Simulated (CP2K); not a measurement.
# CH5FSi (SMILES C[SiH2]F): HF/3-21G

What is the vertical singlet–triplet gap of CH5FSi at HF/3-21G? 

Program for the calculation: CP2K 2026.2.

8 further runs of the same task are left out: 4 that didn't finish, 4 set aside as unsound or not needed.

### 1 The structure to begin with

The species is CH5FSi (8 atoms), meant as a singlet with charge 0. As SMILES, `C[SiH2]F`. The shape is that of a PBE0-D4/def2-TZVP optimisation.

Bond lengths: C1–Si2 1.853 Å, Si2–F3 1.604 Å, C1–H4 1.092 Å, C1–H5 1.094 Å, C1–H6 1.092 Å, Si2–H7 1.485 Å, Si2–H8 1.485 Å. Some angles: C1–Si2–F3 109.4°, C1–Si2–H7 111.5°, C1–Si2–H8 111.5°, F3–Si2–H7 107.3°, F3–Si2–H8 107.3°, Si2–C1–H4 111.0°, Si2–C1–H5 110.1°, Si2–C1–H6 111.1°, H7–Si2–H8 109.7°, H4–C1–H5 108.1°.

### 2 The energy at HF/3-21G

File job.inp:

```
&GLOBAL
    PROJECT_NAME job
    RUN_TYPE ENERGY
    PRINT_LEVEL MEDIUM
&END GLOBAL

&FORCE_EVAL
    METHOD Quickstep
    &DFT
        BASIS_SET_FILE_NAME ./3_21g.basis
        POTENTIAL_FILE_NAME POTENTIAL
        &QS
            METHOD GAPW
            EPS_DEFAULT 1.0E-10
        &END QS
        &MGRID
            CUTOFF 280
            REL_CUTOFF 50
            NGRIDS 4
        &END MGRID
        &POISSON
            PERIODIC NONE
            POISSON_SOLVER WAVELET
        &END POISSON
        &SCF
            SCF_GUESS ATOMIC
            EPS_SCF 1.0E-06
            MAX_SCF 50
            &OT
                MINIMIZER DIIS
                PRECONDITIONER FULL_ALL
            &END OT
            &OUTER_SCF
                EPS_SCF 1.0E-06
                MAX_SCF 5
            &END OUTER_SCF
        &END SCF
        &XC
            &XC_FUNCTIONAL NONE
            &END XC_FUNCTIONAL
            &HF
                FRACTION 1
                &SCREENING
                    EPS_SCHWARZ 1.0E-10
                &END SCREENING
                &MEMORY
                    MAX_MEMORY 1050
                &END MEMORY
            &END HF
        &END XC
        &PRINT
            &MOMENTS
                PERIODIC F
                REFERENCE COM
                MAX_MOMENT 1
            &END MOMENTS
            &MO_CUBES
                NLUMO 3
                NHOMO -1
                WRITE_CUBE F
            &END MO_CUBES
            &LOWDIN ON
            &END LOWDIN
            &HIRSHFELD OFF
            &END HIRSHFELD
            &MO_MOLDEN ON
                NDIGITS 8
                NLUMO 3
            &END MO_MOLDEN
        &END PRINT
    &END DFT
    &SUBSYS
        &CELL
            ABC 13.7 13.7 13.7
            PERIODIC NONE
        &END CELL
        &COORD
            UNIT bohr
            C     -0.9853032     1.3233752    -0.8258103
            Si     0.8473532    -1.2132042     0.7468198
            F      3.6783519    -1.2275661    -0.3378830
            H     -1.0627820     1.0251764    -2.8669035
            H     -2.9228394     1.3477527    -0.1067695
            H     -0.1458869     3.1753068    -0.4694080
            H      1.0179955    -0.7951968     3.5162134
            H     -0.2526564    -3.7439254     0.2381055
        &END COORD
        &TOPOLOGY
            &CENTER_COORDINATES
            &END CENTER_COORDINATES
        &END TOPOLOGY
        &KIND C
            BASIS_SET 3-21G
            POTENTIAL ALL
            LEBEDEV_GRID 194
            RADIAL_GRID 100
        &END KIND
        &KIND Si
            BASIS_SET 3-21G
            POTENTIAL ALL
            LEBEDEV_GRID 194
            RADIAL_GRID 100
        &END KIND
        &KIND F
            BASIS_SET 3-21G
            POTENTIAL ALL
            LEBEDEV_GRID 194
            RADIAL_GRID 100
        &END KIND
        &KIND H
            BASIS_SET 3-21G
            POTENTIAL ALL
            LEBEDEV_GRID 194
            RADIAL_GRID 100
        &END KIND
    &END SUBSYS
&END FORCE_EVAL
```

Command:

```sh
OMP_NUM_THREADS=1 cp2k.psmp -i job.inp > job.out 2>&1
```

The log of the run:

```text
CP2K| version string:                                       CP2K version 2026.2
[...]
 GLOBAL| Method name                                                        CP2K
[...]
 GLOBAL| Run type                                                         ENERGY
[...]
 DFT| Spin restricted Kohn-Sham (RKS) calculation                            RKS
 DFT| Multiplicity                                                             1
[...]
 DFT| Charge                                                                   0
[...]
 QS| Method:                                                                GAPW
[...]
 QS| Density cutoff [a.u.]:                                                140.0
[...]
 QS| Relative density cutoff [a.u.]:                                        25.0
[...]
                             - Atoms:                                          8
[...]
                             - Spherical basis functions:                     41
[...]
 Number of electrons:                                                         34
[...]
     1 OT DIIS     0.15E+00    2.5     0.47127315      -407.4250911760 -4.07E+02
[...]
    42 OT DIIS     0.15E+00    1.4     0.00000094      -426.9226443963 -2.69E-10
  *** SCF run converged in    42 steps ***
[...]
  Overlap energy of the core charge distribution:               0.00000255175100
  Self energy of the core charge distribution:               -266.38891334292390
  Core Hamiltonian energy:                                   -169.14881601782659
  Hartree energy:                                              71.87350245490714
  Exchange-correlation energy:                                  0.00000000000000
  Hartree-Fock Exchange energy:                               -37.42889379730233
[...]
                     Mulliken Population Analysis
 #  Atom  Element  Kind  Atomic population                           Net charge
       1     C        1          7.134014                             -1.134014
       2     Si       2         12.544508                              1.455492
       3     F        3          9.523818                             -0.523818
       4     H        4          0.759684                              0.240316
       5     H        4          0.768757                              0.231243
       6     H        4          0.759750                              0.240250
       7     H        4          1.254720                             -0.254720
       8     H        4          1.254749                             -0.254749
 # Total charge                             34.000000                 -0.000000
[...]
  Dipole moment [Debye]
    X= -0.2028843E+01 Y=  0.5687774E+00 Z=  0.2754749E+00  Total=      2.1249939
[...]
 HOMO - LUMO gap [eV] :   17.401961
 ENERGY| Total FORCE_EVAL ( QS ) energy [hartree]           -426.922644396308556
[...]
```

Wall time 65 s (1 thread of Arm Neoverse V1, shared host); peak memory 0.99 GiB.

### 3 The triplet

File mol.inp:

```
&global
  project_name mol
  run_type ENERGY
  print_level MEDIUM
&end

&force_eval
  method QUICKSTEP
  &dft
    basis_set_file_name ./3_21g.basis
    potential_file_name POTENTIAL
    multiplicity 3
    uks T
    &qs
      method GAPW
      eps_default 1.0E-10
    &end
    ! plane-wave cutoff in Ry
    &mgrid
      cutoff 280
      rel_cutoff 50
      ngrids 4
    &end
    ! no periodic images
    &poisson
      periodic NONE
      poisson_solver WAVELET
    &end
    ! SCF settings
    &scf
      scf_guess ATOMIC
      eps_scf 1.0E-06
      max_scf 30
      &ot
        minimizer CG
        preconditioner FULL_ALL
      &end
      &outer_scf
        eps_scf 1.0E-06
        max_scf 8
      &end
    &end
    ! functional
    &xc
      &xc_functional NONE
      &end
      &hf
        fraction 1
        &screening
          eps_schwarz 1.0E-10
        &end
        &memory
          max_memory 1050
        &end
      &end
    &end
    &print
      &moments
        periodic F
        reference COM
        max_moment 1
      &end
      &mo_cubes
        nlumo 1
        nhomo -1
        write_cube F
      &end
      &lowdin ON
      &end
      &hirshfeld OFF
      &end
    &end
  &end
  &subsys
    &cell
      abc 13.7 13.7 13.7
      periodic NONE
    &end
    &coord
      C     -0.521400     0.700300    -0.437000
      Si     0.448400    -0.642000     0.395200
      F      1.946500    -0.649600    -0.178800
      H     -0.562400     0.542500    -1.517100
      H     -1.546700     0.713200    -0.056500
      H     -0.077200     1.680300    -0.248400
      H      0.538700    -0.420800     1.860700
      H     -0.133700    -1.981200     0.126000
    &end
    &topology
      &center_coordinates
      &end
    &end
    &kind C
      basis_set 3-21G
      potential ALL
      lebedev_grid 194
      radial_grid 100
    &end
    &kind Si
      basis_set 3-21G
      potential ALL
      lebedev_grid 194
      radial_grid 100
    &end
    &kind F
      basis_set 3-21G
      potential ALL
      lebedev_grid 194
      radial_grid 100
    &end
    &kind H
      basis_set 3-21G
      potential ALL
      lebedev_grid 194
      radial_grid 100
    &end
  &end
&end
```

Command:

```sh
OMP_NUM_THREADS=1 cp2k.psmp -i mol.inp -o mol.out
```

The log of the run, cut to the lines that bear on the results:

```text
CP2K| version string:                                       CP2K version 2026.2
[...]
 GLOBAL| Method name                                                        CP2K
[...]
 GLOBAL| Run type                                                         ENERGY
[...]
 DFT| Spin unrestricted (spin-polarized) Kohn-Sham calculation               UKS
 DFT| Multiplicity                                                             3
[...]
 DFT| Charge                                                                   0
[...]
 QS| Method:                                                                GAPW
[...]
 QS| Density cutoff [a.u.]:                                                140.0
[...]
 QS| Relative density cutoff [a.u.]:                                        25.0
[...]
                             - Atoms:                                          8
[...]
                             - Spherical basis functions:                     41
[...]
 Number of electrons:                                                         18
[...]
     1 OT CG       0.15E+00    2.8     0.23325033      -407.9976400449 -4.08E+02
[...]
    28 OT CG       0.18E+00    2.0     0.00000084      -426.5663264789 -4.43E-10
  *** SCF run converged in    28 steps ***
[...]
  Overlap energy of the core charge distribution:               0.00000255175062
  Self energy of the core charge distribution:               -266.38891334292390
  Core Hamiltonian energy:                                   -169.12241408854737
  Hartree energy:                                              72.09796502282464
  Exchange-correlation energy:                                  0.00000000000000
  Hartree-Fock Exchange energy:                               -37.31217618112269
[...]
                     Mulliken Population Analysis
 #  Atom  Element  Kind  Atomic population (alpha,beta) Net charge  Spin moment
       1     C        1         3.560896     3.453580    -1.014476     0.107316
       2     Si       2         7.137651     6.186425     0.675925     0.951226
       3     F        3         4.769156     4.672779    -0.441935     0.096376
       4     H        4         0.395957     0.350407     0.253637     0.045550
[...]
  Dipole moment [Debye]
    X= -0.1262239E+01 Y=  0.1435934E+01 Z=  0.1720897E+01  Total=      2.5722831
[...]
 HOMO - LUMO gap [eV] :    7.879937
 ENERGY| Total FORCE_EVAL ( QS ) energy [hartree]           -426.566326478948042
[...]
```

Run time: 3.4 min. Hardware: 1 thread of Arm Neoverse V1, shared host; peak memory 1.1 GiB.

### 4 Outcome

Level: HF/3-21G.

| quantity | value |
| --- | --- |
| singlet: total energy | -426.92264 Eh |
| singlet: dipole moment | 2.12 D |
| singlet: HOMO energy | -12.60 eV |
| singlet: LUMO energy | 4.81 eV |
| singlet: HOMO–LUMO gap | 17.40 eV |
| triplet: total energy | -426.56633 Eh |
| triplet: dipole moment | 2.57 D |
| triplet: HOMO energy (highest over α and β) | -2.58 eV |
| triplet: ⟨S²⟩ | 2.011 |
| vertical energy of the triplet above the singlet | 9.696 eV |

What this shows: At this shape the triplet lies 9.70 eV (224 kcal/mol) above the singlet.
